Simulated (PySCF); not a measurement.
# methylenecyclopentane (C6H10): runs on many settings, part 2 of 2

PySCF 2.14.0. Atoms count from 0.

### Step 6. Indirect couplings: PBE/Sadlej pVTZ

Job settings and geometry (Å):

```
{"job": {"kind": "j", "xc": "PBE", "basis": "Sadlej pVTZ", "scf": {"conv": 1e-07, "guess": "sap"}}, "charge": 0, "multiplicity": 1}
C      2.244089    -0.199004    -0.069617
C      0.929314    -0.081705    -0.029004
C     -0.009550    -1.003714     0.704258
C     -1.352031    -0.271036     0.696280
C     -1.322661     0.508826    -0.617246
C      0.124490     0.995313    -0.708176
H      2.758935    -0.988629     0.451282
H      2.858210     0.489708    -0.624989
H      0.343099    -1.233153     1.709775
H     -0.089885    -1.946509     0.156125
H     -1.400640     0.424027     1.536632
H     -2.201539    -0.949689     0.761808
H     -1.542000    -0.161750    -1.450299
H     -2.042513     1.326203    -0.635276
H      0.451873     1.166395    -1.733586
H      0.243210     1.933662    -0.159379
```

With the program's defaults for keys left out, this is: PBE/Sadlej pVTZ indirect spin-spin coupling, non-relativistic, gas phase.

The program printed:

```text
final grid: 120968 points
cycle   1  E = -202.1374314538  dE =  2.862e+01  |g| = 7.180e+00  |ddm| = 1.941e+03
cycle   2  E = -193.8392723933  dE =  8.298e+00  |g| = 9.751e+00  |ddm| = 1.871e+03
cycle   3  E = -231.2760947710  dE = -3.744e+01  |g| = 3.126e+00  |ddm| = 4.731e+02
cycle   4  E = -232.8963307300  dE = -1.620e+00  |g| = 2.203e+00  |ddm| = 8.844e+01
cycle   5  E = -234.1939177719  dE = -1.298e+00  |g| = 7.401e-01  |ddm| = 1.948e+01
cycle   6  E = -234.2311439426  dE = -3.723e-02  |g| = 6.617e-01  |ddm| = 1.282e+01
cycle   7  E = -234.3375895869  dE = -1.064e-01  |g| = 1.860e-01  |ddm| = 1.277e+01
cycle   8  E = -234.3449280469  dE = -7.338e-03  |g| = 9.550e-02  |ddm| = 2.604e+00
cycle   9  E = -234.3475991532  dE = -2.671e-03  |g| = 7.343e-03  |ddm| = 1.252e+00
cycle  10  E = -234.3476125956  dE = -1.344e-05  |g| = 2.545e-03  |ddm| = 1.160e-01
cycle  11  E = -234.3476139626  dE = -1.367e-06  |g| = 9.928e-04  |ddm| = 3.771e-02
cycle  12  E = -234.3476142029  dE = -2.403e-07  |g| = 1.440e-04  |ddm| = 1.450e-02
cycle  13  E = -234.3476142091  dE = -6.165e-09  |g| = 1.777e-05  |ddm| = 2.400e-03
converged SCF energy = -234.3476142091

Indirect spin-spin couplings (Hz)
  i      j    bonds     total        FC       PSO       DSO        SD
  0 C    1 C    1     69.370    78.226    -9.054     0.198         -
  0 C    2 C    2      4.159     4.482    -0.288    -0.035         -
  0 C    3 C    3      3.738     3.755     0.064    -0.082         -
  0 C    4 C    3      3.733     3.750     0.065    -0.082         -
  0 C    5 C    2      4.159     4.482    -0.288    -0.035         -
  0 C    6 H    1    136.666   135.569     0.393     0.704         -
  0 C    7 H    1    136.704   135.607     0.392     0.704         -
  0 C    8 H    3      2.544     2.789    -0.170    -0.075         -
  0 C    9 H    3      2.399     2.606    -0.040    -0.167         -
  0 C   10 H    4     -0.298    -0.211     0.177    -0.264         -
  0 C   12 H    4     -0.298    -0.211     0.177    -0.263         -
  0 C   14 H    3      2.553     2.798    -0.171    -0.074         -
  0 C   15 H    3      2.395     2.603    -0.039    -0.168         -
  1 C    2 C    1     32.806    33.771    -1.231     0.267         -
  1 C    3 C    2      2.593     2.712    -0.168     0.050         -
  1 C    4 C    2      2.591     2.710    -0.169     0.050         -
  1 C    5 C    1     32.810    33.776    -1.233     0.267         -
  1 C    6 H    2     -0.930     0.952    -1.476    -0.405         -
  1 C    7 H    2     -0.915     0.966    -1.476    -0.405         -
  1 C    8 H    2     -2.681    -2.501    -0.136    -0.044         -
  1 C    9 H    2     -5.621    -5.595    -0.051     0.024         -
  1 C   10 H    3      0.154     0.218    -0.043    -0.022         -
  1 C   11 H    3      7.372     7.555     0.207    -0.390         -
  1 C   12 H    3      0.154     0.218    -0.042    -0.021         -
  1 C   13 H    3      7.377     7.560     0.207    -0.390         -
  1 C   14 H    2     -2.682    -2.501    -0.137    -0.044         -
  1 C   15 H    2     -5.633    -5.607    -0.051     0.025         -
  2 C    3 C    1     25.566    25.656    -0.316     0.226         -
  2 C    4 C    2      1.613     1.761    -0.181     0.033         -
  2 C    5 C    2      7.514     7.693    -0.197     0.018         -
  2 C    6 H    3      5.209     5.252    -0.074     0.030         -
  2 C    7 H    3      8.705     8.961     0.207    -0.462         -
  2 C    8 H    1    113.300   111.716     0.636     0.947         -
  2 C    9 H    1    107.678   105.989     0.713     0.977         -
  2 C   10 H    2     -2.983    -2.922     0.023    -0.084         -
  2 C   11 H    2     -1.371    -1.318     0.092    -0.145         -
  2 C   12 H    3      0.810     0.831    -0.002    -0.019         -
  2 C   13 H    3      7.042     7.202     0.297    -0.456         -
  2 C   14 H    3      3.779     3.947     0.214    -0.382         -
  2 C   15 H    3      0.465     0.587     0.122    -0.244         -
  3 C    4 C    1     23.509    23.696    -0.409     0.221         -
  3 C    5 C    2      1.616     1.764    -0.181     0.033         -
  3 C    6 H    4     -0.285    -0.216     0.200    -0.270         -
  3 C    7 H    4      0.212     0.303     0.239    -0.330         -
  3 C    8 H    2     -1.458    -1.402     0.090    -0.146         -
  3 C    9 H    2     -3.240    -3.178     0.036    -0.099         -
  3 C   10 H    1    109.080   107.469     0.667     0.944         -
  3 C   11 H    1    113.963   112.426     0.641     0.896         -
  3 C   12 H    2     -3.157    -3.085     0.028    -0.100         -
  3 C   13 H    2     -1.604    -1.534     0.088    -0.158         -
  3 C   14 H    3      7.660     7.816     0.292    -0.447         -
  3 C   15 H    3      0.050     0.102     0.026    -0.077         -
  4 C    5 C    1     25.553    25.643    -0.316     0.226         -
  4 C    6 H    4      0.207     0.298     0.239    -0.330         -
  4 C    7 H    4     -0.287    -0.217     0.200    -0.270         -
  4 C    8 H    3      7.651     7.806     0.291    -0.447         -
  4 C    9 H    3      0.043     0.095     0.026    -0.078         -
  4 C   10 H    2     -3.172    -3.100     0.027    -0.099         -
  4 C   11 H    2     -1.605    -1.536     0.088    -0.158         -
  4 C   12 H    1    109.110   107.500     0.666     0.944         -
  4 C   13 H    1    113.952   112.415     0.642     0.896         -
  4 C   14 H    2     -1.440    -1.384     0.091    -0.146         -
  4 C   15 H    2     -3.236    -3.174     0.036    -0.099         -
  5 C    6 H    3      8.704     8.959     0.206    -0.462         -
  5 C    7 H    3      5.200     5.244    -0.073     0.029         -
  5 C    8 H    3      3.757     3.925     0.213    -0.381         -
  5 C    9 H    3      0.469     0.592     0.123    -0.245         -
  5 C   10 H    3      0.813     0.833    -0.002    -0.019         -
  5 C   11 H    3      7.047     7.207     0.297    -0.457         -
  5 C   12 H    2     -2.975    -2.914     0.023    -0.084         -
  5 C   13 H    2     -1.382    -1.328     0.091    -0.145         -
  5 C   14 H    1    113.297   111.714     0.635     0.948         -
  5 C   15 H    1    107.676   105.986     0.713     0.977         -
  6 H    7 H    2     -1.021    -0.353     2.709    -3.377         -
  6 H    8 H    4     -1.262    -1.466    -0.555     0.759         -
  6 H    9 H    4     -2.652    -2.651    -0.020     0.019         -
  6 H   10 H    5     -0.202     0.035     0.664    -0.902         -
  6 H   12 H    5     -0.321    -0.025     0.760    -1.056         -
  6 H   13 H    5      0.328     0.710     1.038    -1.420         -
  6 H   14 H    4     -2.088    -1.540     1.065    -1.613         -
  6 H   15 H    4     -3.657    -3.150     1.057    -1.563         -
  7 H    8 H    4     -2.099    -1.551     1.065    -1.613         -
  7 H    9 H    4     -3.653    -3.147     1.057    -1.563         -
  7 H   10 H    5     -0.317    -0.020     0.761    -1.057         -
  7 H   11 H    5      0.328     0.710     1.038    -1.420         -
  7 H   12 H    5     -0.202     0.035     0.663    -0.900         -
  7 H   14 H    4     -1.254    -1.459    -0.557     0.761         -
  7 H   15 H    4     -2.659    -2.656    -0.016     0.013         -
  8 H    9 H    2    -14.644   -14.324     1.695    -2.015         -
  8 H   10 H    3      6.304     6.211    -0.071     0.163         -
  8 H   11 H    3      0.023     0.365     0.846    -1.188         -
  8 H   12 H    4     -0.899    -0.375     1.338    -1.862         -
  8 H   13 H    4      0.521     1.009     1.341    -1.829         -
  8 H   14 H    4     -1.981    -1.395     1.416    -2.002         -
  8 H   15 H    4     -1.093    -0.789     0.738    -1.043         -
  9 H   10 H    3      8.971     9.775     1.810    -2.614         -
  9 H   11 H    3      6.512     6.425    -0.035     0.123         -
  9 H   13 H    4     -0.945    -0.434     1.307    -1.818         -
  9 H   14 H    4     -1.081    -0.775     0.741    -1.048         -
  9 H   15 H    4     -3.565    -2.981     1.438    -2.023         -
 10 H   11 H    2    -10.667   -10.283     1.790    -2.174         -
 10 H   12 H    3      9.403    10.248     1.874    -2.718         -
 10 H   13 H    3      4.874     4.841     0.065    -0.032         -
 10 H   14 H    4     -0.895    -0.371     1.337    -1.861         -
 11 H   12 H    3      4.868     4.836     0.068    -0.036         -
 11 H   13 H    3      0.315     0.602     0.738    -1.025         -
 11 H   14 H    4      0.524     1.013     1.342    -1.831         -
 11 H   15 H    4     -0.939    -0.429     1.307    -1.818         -
 12 H   13 H    2    -10.679   -10.295     1.789    -2.174         -
 12 H   14 H    3      6.284     6.192    -0.069     0.161         -
 12 H   15 H    3      8.976     9.779     1.811    -2.614         -
 13 H   14 H    3      0.024     0.366     0.845    -1.187         -
 13 H   15 H    3      6.514     6.427    -0.035     0.122         -
 14 H   15 H    2    -14.633   -14.312     1.695    -2.016         -
```

Run time: 52 s. Hardware: 1 thread of Arm Neoverse V1, shared host; peak memory 0.79 GiB.

This basis has no tight s functions, so the Fermi-contact terms are rough.

A choice of the couplings up to four bonds, sorted by the number of bonds, with means over like pairs; isotopes 13C, 1H:

```
   pair  bonds  J (Hz)  Fermi contact (Hz)  dihedral (°)
  C0–H6      1   136.7               135.6             –
 C3–H10      1   111.5               110.0             –
  C2–H8      1   110.5               108.9             –
  C0–C1      1    69.4                78.2             –
  C1–C2      1    32.8                33.8             –
  C2–C3      1    25.6                25.6             –
  C3–C4      1    23.5                23.7             –
  H8–H9      2   -14.6               -14.3             –
H10–H11      2   -10.7               -10.3             –
  C2–C5      2     7.5                 7.7             –
  C0–C2      2     4.2                 4.5             –
  C1–H8      2    -4.2                -4.1             –
  C1–C3      2     2.6                 2.7             –
 C3–H12      2    -2.4                -2.3             –
  C3–H8      2    -2.3                -2.3             –
 C2–H10      2    -2.2                -2.1             –
  C2–H7      3     8.7                 9.0           179
 H8–H10      3     6.4                 6.3            37
  C2–H6      3     5.2                 5.2            -1
H10–H12      3     4.9                 5.4             –
 H8–H11      3     4.5                 5.1             –
 C2–H12      3     3.9                 4.0             –
 C3–H14      3     3.9                 4.0             –
 C1–H10      3     3.8                 3.9             –
  C0–C3      3     3.7                 3.8           168
 H6–H14      4    -2.9                -2.3             –
 H8–H14      4    -2.8                -2.2             –
  H6–H8      4    -2.0                -2.1             –
 H8–H15      4    -1.1                -0.8             –
```

Where two rows join the same classes of atoms, they are different kinds of pair (such as cis and trans), each a mean over its own pairs alone.

Means hide unlike values in this fixed geometry: H10–H12 from 0.3 to 9.4 Hz; H8–H11 from 0.0 to 9.0 Hz; C2–H12 from 0.8 to 7.0 Hz. They hold only if the pairs exchange fast.

The spin-dipole term was not solved, so all couplings lack that part.

Joined with the shifts from before (LDA/def2-SVPD, unscaled), the couplings predict the line list below for 400 MHz.

1H NMR δ 5.30 (tt, J = 2.9, 2.0 Hz, 2H), 2.68 (m, 4H), 1.93 (m, 4H). The letters are first-order; like nuclei with unlike couplings give more lines.

### Step 7. Run by run: NMR shifts

Shifts (ppm), means over like atoms, with basis size and wall time:

| run | C1 | C0 | C2 | C3 | H6 | H8 | H10 | functions | time |
| --- | --- | --- | --- | --- | --- | --- | --- | --- | --- |
| LDA/def2-SVPD | 156.8 | 103.5 | 36.3 | 28.9 | 5.30 | 2.68 | 1.93 | 200 | 24 s |
| PW91/def2-SVP | 149.3 | 103.1 | 35.5 | 29.8 | 5.04 | 2.42 | 1.61 | 134 | 24 s |

### Step 8. Summary of results

What follows sums up all 2 parts.

| quantity | value |
| --- | --- |
| lowest singlet (wB97X/def2-SVPD) | 6.72 eV (185 nm), f = 0.417 |
| lowest triplet | 4.33 eV |
| 13C shifts against TMS (LDA/def2-SVPD, means over atoms taken as alike) | 156.8, 103.5, 36.3, 28.9 ppm |
| 1H shifts against TMS (LDA/def2-SVPD, means over atoms taken as alike) | 5.30, 2.68, 1.93 ppm |
| largest coupling of the table (PBE/Sadlej pVTZ) | 1J(C,H) C0–H6, 136.7 Hz (mean over like pairs) |
| range of the shift of C1 | 149.3 to 156.8 ppm |
| property runs in this session | 5, of which 1 failed and 0 gave unsound results |

Single values in the summary come from the first sound run of each kind (wB97X/def2-SVPD; LDA/def2-SVPD; PBE/Sadlej pVTZ), which need not be the best level. The lowest singlet, at 6.72 eV, is HOMO→LUMO 0.97 and is bright. The lowest triplet lies 2.39 eV below the lowest singlet (triplets in Tamm-Dancoff, singlets in full TDDFT). At LDA/def2-SVPD: Shielding is most anisotropic at C1 (span 196 ppm, paramagnetic term -201 ppm). In the run at PBE/Sadlej pVTZ, the largest coupling of the table is C0–H6 (mean over like pairs), 136.7 Hz, of which the Fermi-contact term gives 135.6 Hz. Couplings across rotatable bonds belong to this one conformer; where others are populated, the observed values are averages. Across the 2 runs the shift of C1 moves most, between 149.3 (PW91/def2-SVP) and 156.8 ppm (LDA/def2-SVPD). Couplings from bases without tight functions are rough.
